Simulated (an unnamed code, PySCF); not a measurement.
Data sheet of C3H6O (SMILES CC(C)=O)

**Molecular properties.** Dipole moment: 2.98 D (B3LYP/def2-TZVP, PySCF) [1]. Dipole moment: 3.24 D (HF/def2-TZVP, PySCF) [2]. Dipole moment: 2.85 D (PBE/def2-TZVP, PySCF) [3]. Dipole moment: 2.84 D (PBE/def2-TZVP, PySCF) [1]. Highest occupied level: -7.00 eV (B3LYP/def2-TZVP, PySCF) [1]. Highest occupied level: -11.20 eV (HF/def2-TZVP, PySCF) [2]. Highest occupied level: -5.62 eV (PBE/def2-TZVP, PySCF) [1]. Highest occupied level: -5.63 eV (PBE/def2-TZVP, PySCF) [3]. Highest occupied level: -5.92 eV (r2SCAN/def2-TZVP, PySCF) [3]. Mean static polarisability: 40.2 bohr³ (B3LYP/def2-TZVP, PySCF) [1]. Mean static polarisability: 36.7 bohr³ (HF/def2-TZVP, PySCF) [2]. Mean static polarisability: 41.5 bohr³ (PBE/def2-TZVP, PySCF) [1]. Mean static polarisability: 41.7 bohr³ (PBE/def2-TZVP, PySCF) [3]. Mean static polarisability: 40.6 bohr³ (r2SCAN/def2-TZVP, PySCF) [3]. Orbital gap: 6.36 eV (B3LYP/def2-TZVP, PySCF) [1]. Orbital gap: 14.80 eV (HF/def2-TZVP, PySCF) [2]. Orbital gap: 4.08 eV (PBE/def2-TZVP, PySCF) [1]. Orbital gap: 4.06 eV (PBE/def2-TZVP, PySCF) [3]. Orbital gap: 4.62 eV (r2SCAN/def2-TZVP, PySCF) [3]. Atomisation energy: 980.4 kcal/mol (CCSD(T)/CBS(cc-pVTZ,cc-pVQZ) + [CCSDT(Q) - CCSD(T)]/cc-pVDZ + core + X2C, the unnamed code) [4]. Atomisation energy De: 4092.0 kJ/mol (RI-MP2/CBS(cc-pVTZ,cc-pVQZ)+[CCSD(T)-MP2]/cc-pVTZ, the unnamed code) [5]. Dipole moment: 2.88 D (measured (NIST CCCBDB, as tabulated in the package chemicals)) [6].

[1] gas phase, geometry PBE0-D3(BJ)/def2-SVP. [2] gas phase, geometry B3LYP-D3(BJ)/def2-TZVP (C2v structure, not a minimum at that level). [3] gas phase, geometry B3LYP-D3(BJ)/def2-SVP. [4] electronic, to ground-state atoms. No spin-orbit coupling. [5] geometry B3LYP-D3(BJ)/def2-TZVP (unnamed code). Frozen core, no spin-orbit coupling. [6] gas phase.

Each value carries the errors of the level beside it; levels differ from row to row.
